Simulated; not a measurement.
Nudged elastic band run: H$_{8}$Si$_{2}$

Input file:

```yaml
crystal:
  periodic: [false, false, false]
  atoms:
    - { symbol: Si, position_ang: [0.88698, -0.014973, -0.301221] }
    - { symbol: H, position_ang: [1.336293, 0.067163, 1.12579] }
    - { symbol: H, position_ang: [2.072973, 0.122113, -1.207431] }
    - { symbol: H, position_ang: [-0.085498, 1.090111, -0.583859] }
    - { symbol: H, position_ang: [0.224624, -1.337096, -0.542779] }
    - { symbol: Si, position_ang: [-3.267136, 0.014736, 1.478824] }
    - { symbol: H, position_ang: [-3.44378, -0.843817, 0.263902] }
    - { symbol: H, position_ang: [-4.198372, -0.44722, 2.557812] }
    - { symbol: H, position_ang: [-3.569673, 1.440529, 1.132475] }
    - { symbol: H, position_ang: [-1.853313, -0.091545, 1.963887] }
basis:
  gaussian: { orbitals: "6-31G*" }
hamiltonian:
  xc: pbe
neb:
  order_check: false
  images: 5
  f_tol: 0.05
  max_iterations: 60
  final_atoms:
    - { symbol: Si, position_ang: [-0.50037519, -0.23509029, -0.70148048] }
    - { symbol: H, position_ang: [0.31381596, 0.60960232, 3.03001415] }
    - { symbol: H, position_ang: [0.68947207, 0.00982027, 0.18186195] }
    - { symbol: H, position_ang: [-0.4825932, 0.78274317, -1.80513376] }
    - { symbol: H, position_ang: [-0.35572335, -1.59741648, -1.31586811] }
    - { symbol: Si, position_ang: [-2.4936272, -0.08843026, 0.53340972] }
    - { symbol: H, position_ang: [-3.68070273, -0.34458766, -0.35015403] }
    - { symbol: H, position_ang: [-2.50561544, -1.10081958, 1.64212857] }
    - { symbol: H, position_ang: [-2.64386604, 1.27743878, 1.13844536] }
    - { symbol: H, position_ang: [-0.23768689, 0.68674074, 3.53417664] }
  initial_path:
    images:
      - { positions_ang: [[0.88698, -0.014973, -0.301221], [1.336293, 0.067163, 1.12579], [2.072973, 0.122113, -1.207431], [-0.085498, 1.090111, -0.583859], [0.224624, -1.337096, -0.542779], [-3.267136, 0.014736, 1.478824], [-3.44378, -0.843817, 0.263902], [-4.198372, -0.44722, 2.557812], [-3.569673, 1.440529, 1.132475], [-1.853313, -0.091545, 1.963887]] }
      - { positions_ang: [[0.58939954, -0.00834721, -0.20464109], [0.89478048, 0.04579809, 1.35000434], [1.83740194, 0.08486935, -0.97527984], [-0.29114246, 1.1248405, -0.55249104], [-0.0815269, -1.28755855, -0.52593789], [-2.97453861, 0.00830424, 1.25462123], [-3.35652285, -0.86813395, 0.17160893], [-3.60741128, -0.44649771, 2.43776951], [-3.36094785, 1.40790342, 0.9910969], [-1.54639401, -0.06117717, 1.94064895]] }
      - { positions_ang: [[0.29181908, -0.00172141, -0.10806118], [0.45326797, 0.02443317, 1.57421869], [1.60183088, 0.0476257, -0.74312868], [-0.49678692, 1.15957, -0.52112308], [-0.3876778, -1.23802111, -0.50909678], [-2.68194121, 0.00187247, 1.03041846], [-3.26926571, -0.8924509, 0.07931585], [-3.01645057, -0.44577543, 2.31772702], [-3.1522227, 1.37527784, 0.8497188], [-1.23947502, -0.03080934, 1.91741091]] }
      - { positions_ang: [[-0.00576138, 0.00490438, -0.01148128], [0.01175545, 0.00306826, 1.79843303], [1.36625982, 0.01038205, -0.51097752], [-0.70243138, 1.1942995, -0.48975512], [-0.6938287, -1.18848366, -0.49225567], [-2.38934382, -0.00455929, 0.80621569], [-3.18200856, -0.91676784, -0.01297722], [-2.42548985, -0.44505314, 2.19768453], [-2.94349755, 1.34265226, 0.7083407], [-0.93255603, -0.00044151, 1.89417286]] }
      - { positions_ang: [[-0.17063265, -0.07509384, -0.24148101], [0.11244229, 0.20524628, 2.20896007], [1.1406639, 0.01019479, -0.28003103], [-0.62915199, 1.05711405, -0.92821467], [-0.58112692, -1.3247946, -0.76679315], [-2.42410494, -0.03251628, 0.71528036], [-3.34823995, -0.72604112, -0.12536949], [-2.45219838, -0.66364195, 2.01249921], [-2.84362038, 1.32091444, 0.85170892], [-0.70093298, 0.22861924, 2.44084079]] }
      - { positions_ang: [[-0.33550392, -0.15509207, -0.47148075], [0.21312912, 0.4074243, 2.61948711], [0.91506799, 0.01000753, -0.04908454], [-0.55587259, 0.91992861, -1.36667422], [-0.46842513, -1.46110554, -1.04133063], [-2.45886607, -0.06047327, 0.62434504], [-3.51447134, -0.53531439, -0.23776176], [-2.47890691, -0.88223077, 1.82731389], [-2.74374321, 1.29917661, 0.99507714], [-0.46930994, 0.45767999, 2.98750872]] }
      - { positions_ang: [[-0.50037519, -0.23509029, -0.70148048], [0.31381596, 0.60960232, 3.03001415], [0.68947207, 0.00982027, 0.18186195], [-0.4825932, 0.78274317, -1.80513376], [-0.35572335, -1.59741648, -1.31586811], [-2.4936272, -0.08843026, 0.53340972], [-3.68070273, -0.34458766, -0.35015403], [-2.50561544, -1.10081958, 1.64212857], [-2.64386604, 1.27743878, 1.13844536], [-0.23768689, 0.68674074, 3.53417664]] }
```

Command:

```bash
$ dft run input.yaml --threads 1 --pin off --max-ram 2048MiB --backend cpu --events-out ev --progress --plain --runs-dir out
```

Output, in part (warnings, iteration lines):

```
NEB end point (image 0): max|allowed force component| = 5.101e-3 eV/Å (the criterion of neb.relax_end_points is 1.000e-2)
NEB end point (image 6): max|allowed force component| = 1.129e-2 eV/Å (the criterion of neb.relax_end_points is 1.000e-2)
NEB iter   1: max|band force component| = 5.425e0 eV/Å  barrier→ = 5.3340 eV  barrier← = 5.2497 eV  Δτ_max = 0.2000 Å  (165 SCF iters)
NEB iter   2: max|band force component| = 2.201e0 eV/Å  barrier→ = 4.2230 eV  barrier← = 4.1388 eV  Δτ_max = 0.2000 Å  (117 SCF iters)
NEB iter   3: max|band force component| = 1.249e0 eV/Å  barrier→ = 3.7439 eV  barrier← = 3.6596 eV  Δτ_max = 0.2000 Å  (110 SCF iters)
NEB iter   4: max|band force component| = 1.497e0 eV/Å  barrier→ = 3.3147 eV  barrier← = 3.2304 eV  Δτ_max = 0.0980 Å  (109 SCF iters)
NEB iter   5: max|band force component| = 6.513e-1 eV/Å  barrier→ = 3.1490 eV  barrier← = 3.0647 eV  Δτ_max = 0.1997 Å  (109 SCF iters)
NEB iter   6: max|band force component| = 2.101e0 eV/Å  barrier→ = 2.9356 eV  barrier← = 2.8514 eV  Δτ_max = 0.0991 Å  (106 SCF iters)
NEB iter   7: max|band force component| = 8.412e-1 eV/Å  barrier→ = 2.6171 eV  barrier← = 2.5329 eV  Δτ_max = 0.2000 Å  (109 SCF iters)
NEB iter   8: max|band force component| = 1.064e0 eV/Å  barrier→ = 2.0728 eV  barrier← = 1.9886 eV  Δτ_max = 0.0992 Å  (110 SCF iters)
NEB iter   9: max|band force component| = 5.947e-1 eV/Å  barrier→ = 1.8331 eV  barrier← = 1.7488 eV  Δτ_max = 0.1995 Å  (105 SCF iters)
NEB iter  10: max|band force component| = 1.612e0 eV/Å  barrier→ = 1.5139 eV  barrier← = 1.4297 eV  CI = image 2  Δτ_max = 0.2000 Å  (106 SCF iters)
NEB iter  11: max|band force component| = 1.670e0 eV/Å  barrier→ = 1.7558 eV  barrier← = 1.6715 eV  CI = image 2  Δτ_max = 0.2000 Å  (104 SCF iters)
NEB iter  12: max|band force component| = 2.066e0 eV/Å  barrier→ = 1.9902 eV  barrier← = 1.9059 eV  CI = image 2  Δτ_max = 0.2000 Å  (107 SCF iters)
NEB iter  13: max|band force component| = 4.185e0 eV/Å  barrier→ = 2.3817 eV  barrier← = 2.2975 eV  CI = image 2  Δτ_max = 0.1975 Å  (109 SCF iters)
NEB iter  14: max|band force component| = 3.721e0 eV/Å  barrier→ = 2.9547 eV  barrier← = 2.8704 eV  CI = image 2  Δτ_max = 0.1964 Å  (111 SCF iters)
NEB iter  15: max|band force component| = 2.927e0 eV/Å  barrier→ = 2.7829 eV  barrier← = 2.6987 eV  CI = image 2  Δτ_max = 0.1997 Å  (109 SCF iters)
NEB iter  16: max|band force component| = 2.401e0 eV/Å  barrier→ = 3.0115 eV  barrier← = 2.9272 eV  CI = image 2  Δτ_max = 0.1971 Å  (109 SCF iters)
NEB iter  17: max|band force component| = 2.391e0 eV/Å  barrier→ = 3.1596 eV  barrier← = 3.0754 eV  CI = image 2  Δτ_max = 0.1998 Å  (112 SCF iters)
NEB iter  18: max|band force component| = 1.835e0 eV/Å  barrier→ = 3.2804 eV  barrier← = 3.1961 eV  CI = image 2  Δτ_max = 0.2000 Å  (110 SCF iters)
NEB iter  19: max|band force component| = 1.515e0 eV/Å  barrier→ = 3.3978 eV  barrier← = 3.3136 eV  CI = image 2  Δτ_max = 0.2000 Å  (108 SCF iters)
NEB iter  20: max|band force component| = 3.411e0 eV/Å  barrier→ = 3.7632 eV  barrier← = 3.6790 eV  CI = image 2  Δτ_max = 0.0985 Å  (109 SCF iters)
NEB iter  21: max|band force component| = 2.996e0 eV/Å  barrier→ = 3.7633 eV  barrier← = 3.6790 eV  CI = image 2  Δτ_max = 0.2000 Å  (108 SCF iters)
NEB iter  22: max|band force component| = 1.895e0 eV/Å  barrier→ = 3.5832 eV  barrier← = 3.4989 eV  CI = image 2  Δτ_max = 0.2000 Å  (111 SCF iters)
NEB iter  23: max|band force component| = 1.151e0 eV/Å  barrier→ = 3.2518 eV  barrier← = 3.1675 eV  CI = image 2  Δτ_max = 0.2000 Å  (117 SCF iters)
NEB iter  24: max|band force component| = 1.859e0 eV/Å  barrier→ = 3.6449 eV  barrier← = 3.5607 eV  CI = image 3  Δτ_max = 0.2000 Å  (117 SCF iters)
NEB iter  25: max|band force component| = 1.221e0 eV/Å  barrier→ = 2.7937 eV  barrier← = 2.7094 eV  CI = image 3  Δτ_max = 0.2000 Å  (107 SCF iters)
NEB iter  26: max|band force component| = 1.892e0 eV/Å  barrier→ = 2.2171 eV  barrier← = 2.1329 eV  CI = image 3  Δτ_max = 0.2000 Å  (110 SCF iters)
NEB iter  27: max|band force component| = 2.442e0 eV/Å  barrier→ = 1.9390 eV  barrier← = 1.8548 eV  CI = image 3  Δτ_max = 0.2000 Å  (110 SCF iters)
NEB iter  28: max|band force component| = 1.644e0 eV/Å  barrier→ = 1.6779 eV  barrier← = 1.5936 eV  CI = image 3  Δτ_max = 0.2000 Å  (112 SCF iters)
NEB iter  29: max|band force component| = 1.670e0 eV/Å  barrier→ = 1.4690 eV  barrier← = 1.3848 eV  CI = image 3  Δτ_max = 0.2000 Å  (106 SCF iters)
NEB iter  30: max|band force component| = 1.482e0 eV/Å  barrier→ = 1.2485 eV  barrier← = 1.1642 eV  CI = image 3  Δτ_max = 0.2000 Å  (111 SCF iters)
NEB iter  31: max|band force component| = 1.408e0 eV/Å  barrier→ = 1.1160 eV  barrier← = 1.0317 eV  CI = image 3  Δτ_max = 0.2000 Å  (110 SCF iters)
NEB iter  32: max|band force component| = 1.452e0 eV/Å  barrier→ = 1.1744 eV  barrier← = 1.0902 eV  CI = image 3  Δτ_max = 0.2000 Å  (107 SCF iters)
NEB iter  33: max|band force component| = 1.203e0 eV/Å  barrier→ = 1.3173 eV  barrier← = 1.2330 eV  CI = image 3  Δτ_max = 0.2000 Å  (110 SCF iters)
NEB iter  34: max|band force component| = 1.126e0 eV/Å  barrier→ = 1.4497 eV  barrier← = 1.3654 eV  CI = image 3  Δτ_max = 0.1999 Å  (101 SCF iters)
NEB iter  35: max|band force component| = 1.071e0 eV/Å  barrier→ = 1.5694 eV  barrier← = 1.4852 eV  CI = image 3  Δτ_max = 0.1999 Å  (112 SCF iters)
NEB iter  36: max|band force component| = 1.208e0 eV/Å  barrier→ = 1.9759 eV  barrier← = 1.8917 eV  CI = image 3  Δτ_max = 0.2000 Å  (109 SCF iters)
NEB iter  37: max|band force component| = 1.021e0 eV/Å  barrier→ = 1.9412 eV  barrier← = 1.8569 eV  CI = image 3  Δτ_max = 0.2000 Å  (107 SCF iters)
NEB iter  38: max|band force component| = 1.350e0 eV/Å  barrier→ = 2.0645 eV  barrier← = 1.9803 eV  CI = image 3  Δτ_max = 0.2000 Å  (109 SCF iters)
NEB iter  39: max|band force component| = 1.227e0 eV/Å  barrier→ = 2.0648 eV  barrier← = 1.9805 eV  CI = image 3  Δτ_max = 0.2000 Å  (103 SCF iters)
NEB iter  40: max|band force component| = 1.361e0 eV/Å  barrier→ = 2.2255 eV  barrier← = 2.1412 eV  CI = image 3  Δτ_max = 0.1987 Å  (104 SCF iters)
NEB iter  41: max|band force component| = 1.408e0 eV/Å  barrier→ = 2.3464 eV  barrier← = 2.2621 eV  CI = image 3  Δτ_max = 0.2000 Å  (104 SCF iters)
NEB iter  42: max|band force component| = 1.480e0 eV/Å  barrier→ = 2.5185 eV  barrier← = 2.4343 eV  CI = image 3  Δτ_max = 0.2000 Å  (105 SCF iters)
NEB iter  43: max|band force component| = 1.431e0 eV/Å  barrier→ = 2.5223 eV  barrier← = 2.4381 eV  CI = image 3  Δτ_max = 0.1998 Å  (108 SCF iters)
NEB iter  44: max|band force component| = 1.577e0 eV/Å  barrier→ = 2.5544 eV  barrier← = 2.4701 eV  CI = image 3  Δτ_max = 0.2000 Å  (106 SCF iters)
NEB iter  45: max|band force component| = 1.599e0 eV/Å  barrier→ = 2.6773 eV  barrier← = 2.5931 eV  CI = image 3  Δτ_max = 0.1997 Å  (104 SCF iters)
NEB iter  46: max|band force component| = 1.697e0 eV/Å  barrier→ = 3.0170 eV  barrier← = 2.9327 eV  CI = image 3  Δτ_max = 0.1997 Å  (105 SCF iters)
NEB iter  47: max|band force component| = 1.891e0 eV/Å  barrier→ = 3.2707 eV  barrier← = 3.1865 eV  CI = image 3  Δτ_max = 0.1996 Å  (105 SCF iters)
NEB iter  48: max|band force component| = 2.047e0 eV/Å  barrier→ = 3.5618 eV  barrier← = 3.4775 eV  CI = image 3  Δτ_max = 0.1994 Å  (105 SCF iters)
NEB iter  49: max|band force component| = 2.097e0 eV/Å  barrier→ = 3.7479 eV  barrier← = 3.6637 eV  CI = image 3  Δτ_max = 0.2000 Å  (107 SCF iters)
NEB iter  50: max|band force component| = 2.051e0 eV/Å  barrier→ = 3.8389 eV  barrier← = 3.7547 eV  CI = image 3  Δτ_max = 0.1991 Å  (105 SCF iters)
NEB iter  51: max|band force component| = 1.835e0 eV/Å  barrier→ = 3.8923 eV  barrier← = 3.8081 eV  CI = image 3  Δτ_max = 0.2000 Å  (107 SCF iters)
NEB iter  52: max|band force component| = 1.450e0 eV/Å  barrier→ = 3.7604 eV  barrier← = 3.6761 eV  CI = image 3  Δτ_max = 0.2000 Å  (114 SCF iters)
NEB iter  53: max|band force component| = 1.504e0 eV/Å  barrier→ = 3.4867 eV  barrier← = 3.4024 eV  CI = image 3  Δτ_max = 0.1999 Å  (108 SCF iters)
NEB iter  54: max|band force component| = 1.473e0 eV/Å  barrier→ = 3.1710 eV  barrier← = 3.0868 eV  CI = image 3  Δτ_max = 0.1995 Å  (113 SCF iters)
NEB iter  55: max|band force component| = 1.696e0 eV/Å  barrier→ = 2.7974 eV  barrier← = 2.7132 eV  CI = image 3  Δτ_max = 0.1996 Å  (110 SCF iters)
NEB iter  56: max|band force component| = 1.751e0 eV/Å  barrier→ = 2.7034 eV  barrier← = 2.6191 eV  CI = image 3  Δτ_max = 0.1998 Å  (105 SCF iters)
NEB iter  57: max|band force component| = 1.527e0 eV/Å  barrier→ = 2.8526 eV  barrier← = 2.7683 eV  CI = image 3  Δτ_max = 0.1994 Å  (110 SCF iters)
NEB iter  58: max|band force component| = 1.387e0 eV/Å  barrier→ = 3.3875 eV  barrier← = 3.3032 eV  CI = image 3  Δτ_max = 0.1995 Å  (110 SCF iters)
NEB iter  59: max|band force component| = 1.354e0 eV/Å  barrier→ = 2.9232 eV  barrier← = 2.8389 eV  CI = image 3  Δτ_max = 0.2000 Å  (105 SCF iters)
NEB iter  60: max|band force component| = 1.204e0 eV/Å  barrier→ = 2.9731 eV  barrier← = 2.8889 eV  CI = image 3  Δτ_max = 0.1995 Å  (107 SCF iters)
Error: NEB band did not converge after 60 iterations: max|band force component| = 1.20e0 eV/Å (threshold 5.0e-2); raise `neb.max_iterations` in a new run, which can start from the last band evaluated (`neb.initial_path`, with `crystal.atoms` and `neb.final_atoms` set to its first and last images), …
```

It did not converge within its limit. The band didn't meet its force threshold, so its energies are provisional: the largest band force was still 1.20 eV/Å, and over the last iterations the top moved between 2.92 and 3.39 eV. Neighbouring images lie up to 4.9 Å apart, so the band is torn or far too coarse. The orbitals stay closed-shell, which can raise the energy where a bond breaks towards radicals; this wasn't checked here.

Final band (atoms are numbered from 1 in the order of the input):

```
image  path coordinate (Å)  energy (eV)  Si1–H2 (Å)  Si6–H10 (Å)  Si1–Si6 (Å)
    0                 0.00         0.00        1.50         1.50         4.52
    1                 4.93         0.03        1.50         1.50         3.89
    2                 9.86         0.09        3.72         4.06         2.36
    3                14.79         2.97        4.43         3.14         2.44
    4                17.94         0.09        4.86         3.56         2.35
    5                21.10         0.09        5.12         4.05         2.35
    6                24.26         0.08        3.91         3.83         2.35
```

Run time: 8.7 min on 1 thread of Arm Neoverse V1 (shared host), peak memory 0.11 GiB.
